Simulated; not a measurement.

The task here is to estimate one member of a computed series from the others.

Computed with an electronic-structure code, Gaussian basis. Level: cc-pVDZ, core rule «outside noble gas», up to 7 orbitals frozen.

To be run: UHF; CCSD(T) on RHF; CCSD(T) on UHF; BCCD(T) on RHF; CISD; CCSDT(Q) on RHF; CCSDT(Q) on UHF; CASSCF and MRCISD+Q, 12 electrons in 11 orbitals; CASSCF and NEVPT2, 12 electrons in 11 orbitals.

25 further runs of the same task are left out: 3 for a known fault of the program, 8 that didn't finish, 14 set aside as unsound or not needed.

**What is computed**

The geometry is a PBE0/def2-TZVP stationary point (not a proven minimum) of the parent state, kept for this charge and spin.

3 atoms, charge 0, spin multiplicity 1.

Atoms are counted from 1 here; the program's logs count them from 0.

Bond lengths: C1–Si2 1.836 Å, Si2–O3 1.510 Å. Angles: C1–Si2–O3 180.0°.

The first run:

File in.yaml:

```yaml
crystal:
  periodic: [false, false, false]
  atoms:
    - {symbol: C, position_ang: [0.000000, 0.000000, 1.727200]}
    - {symbol: Si, position_ang: [0.000000, 0.000000, -0.108700]}
    - {symbol: O, position_ang: [0.000000, 0.000000, -1.618500]}
basis:
  gaussian: {orbitals: cc-pVDZ}
magnetization: {spin_polarized: true, initial_magnetization: 0}
hamiltonian: {xc: hf}
output: {orbitals: {seedname: orbitals}}
```

Started as:

```bash
dft run in.yaml --threads 1 --pin off --events-out ev --progress --plain --max-ram 2393MiB
```

Among the steps run: UHF; CCSD(T) on RHF; CCSD(T) on UHF; BCCD(T) on RHF; CISD; CCSDT(Q) on RHF; CCSDT(Q) on UHF; CASSCF and MRCISD+Q, 12 electrons in 11 orbitals; CASSCF and NEVPT2, 12 electrons in 11 orbitals.

One of the session's tables, all rows but one given; the rest of the session is left out.

| method | from RCCSDT(Q) (meV) |
| --- | --- |
| RHF | +11685.3 |
| UHF | ? |
| RMP2 | +1425.3 |
| UMP2 | +638.3 |
| CISD | +2117.1 |
| RCCSD | +802.4 |
| UCCSD | +67.8 |
| RCCSD(T) | +252.7 |
| UCCSD(T) | -490.3 |
| BCCD(T) | +244.1 |
| RCCSDT | +151.7 |
| UCCSDT | -759.6 |
| RCCSDT(Q) | 0 |
| UCCSDT(Q) | -949.3 |
| CASSCF valence | +7037.1 |
| NEVPT2 valence | +1485.0 |
| MRCISD valence | +792.1 |
| MRCISD+Q valence | +270.5 |

Estimate the missing values for UHF.

**Answer.** from RCCSDT(Q) (meV): +10430.1. In the column «from RCCSDT(Q) (meV)» it lies between CASSCF valence (+7037.1) and RHF (+11685.3).

Among the levels timed on like hardware and quicker than the yardstick, those that no quicker one beats, quickest first: RCCSD(T) (1.6 s, +252.7 meV); BCCD(T) (1.8 s, +244.1 meV).

The program flags UCCSD(T), UCCSDT(Q) as in doubt (see the logs), so those rows may rest on another solution; read them beside their warnings.

To keep in mind: The determinant is far from a pure spin state, so its energy mixes those of several spin states (harmless only where they are near-degenerate, as at dissociation). The program flags UCCSD(T), UCCSDT(Q) as in doubt, so those rows may rest on another solution; read them beside their warnings. Warnings: restricted reference is unstable; spin contamination; large T1 diagnostic. Restricted and unrestricted rows rest on different reference determinants; where their highest levels disagree by more than a few hundredths of an eV, they describe different states and don't form one ladder. Warnings in the runs' records: large difference.

Cost: 9 timed runs behind this (inputs of 3 atoms) needed 1.6 to 69 s of wall time each (median 13 s), on one thread of Arm Neoverse V2. For example: BCCD(T)/cc-pVDZ, 1.8 s; CCSD(T)/cc-pVDZ (2 runs), 1.6 to 13 s each; CCSDT(Q)/cc-pVDZ (2 runs), 18 to 69 s each. The times give a sense of scale, and aren't a controlled comparison. The hosts were shared with other jobs. The program was a development build.
